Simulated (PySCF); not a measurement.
C2H5P.
Cartesian coordinates in Å at the GFN2-xTB, normal-mode sample at 1000 K level; atoms count from 1:
```
atom  x, y, z in Å
C1    -0.1585    0.8279    0.0219
C2    -0.5085   -0.5870   -0.0347
P3     1.1113   -0.4189   -0.8214
H4     0.0592    1.4658    0.9091
H5    -0.6923    1.4840   -0.7342
H6    -0.3147   -0.8689    0.9430
H7    -1.4156   -0.6606   -0.6504
H8     1.9529   -0.5518    0.3139
```

The calculation used TDDFT CAM-B3LYP/def2-SVPD, vertical, gas phase, core orbitals frozen in the response (PySCF 2.14.0, density-fitted response routines). The geometry is no minimum: it is one classical normal-mode sample at 1000 K about the GFN2-xTB minimum, 0.85 eV above it at that level.

Transition dipole moments from the ground state, in atomic units and in the frame of the coordinates above (overall signs are arbitrary), for the states with f of 0.002 or more among the lowest 5:

| state | E (eV) | μx | μy | μz |
| --- | --- | --- | --- | --- |
| S1 | 6.095 | -0.173 | -0.127 | 0.144 |
| S2 | 6.303 | 0.156 | -0.383 | -0.089 |
| S3 | 6.629 | 0.551 | -0.620 | -0.478 |
| S4 | 7.012 | -0.657 | 0.191 | -0.273 |
| S5 | 7.262 | 0.026 | -0.429 | -0.101 |

Task: What oscillator strength does each state have?

Result: f = (2/3) ΔE |μ|² with ΔE in hartree (27.2114 eV).

```tsv
state	|μ|² (au)	|μ| (D)	f
S1	0.067	0.66	0.010
S2	0.179	1.07	0.028
S3	0.916	2.43	0.149
S4	0.543	1.87	0.093
S5	0.195	1.12	0.035
```

Task: Which bond between heavy atoms lies closest to the direction of the S3 transition dipole?

Result: C1–P3, at 6° from it; next C2–P3 at 48°.

Task: What angle do the transition dipoles of S2 and S5 make?

Result: |cos θ| = |μa·μb| / (|μa| |μb|) = 0.95, so θ ≈ 18° (taken between 0 and 90°, since the signs are arbitrary).

Task: How is the summed strength of these states shared among x, y and z?

Result: (2/3) Σ ΔE μα² gives 0.132 for x, 0.127 for y and 0.056 for z, 0.314 in all.

Task: What peak molar absorption coefficient would the strongest computed level give as a lone Gaussian band 0.3 eV wide at half height?

Result: ε(max) = 2.175×10⁸ f / FWHM, with the width in cm⁻¹. S3: 2.175×10⁸ × 0.1488 / 2420 ≈ 13000 L mol⁻¹ cm⁻¹.

Without π bonds the low states may be Rydberg-like; a valence basis with one diffuse set may place them up to an eV too high.

Time and hardware: the TDDFT CAM-B3LYP/def2-SVPD run behind this (8 atoms in its input) took 5 s of wall time on one thread of Arm Neoverse V1, with a peak memory of 0.46 GiB. The host was shared, so the time is rough.
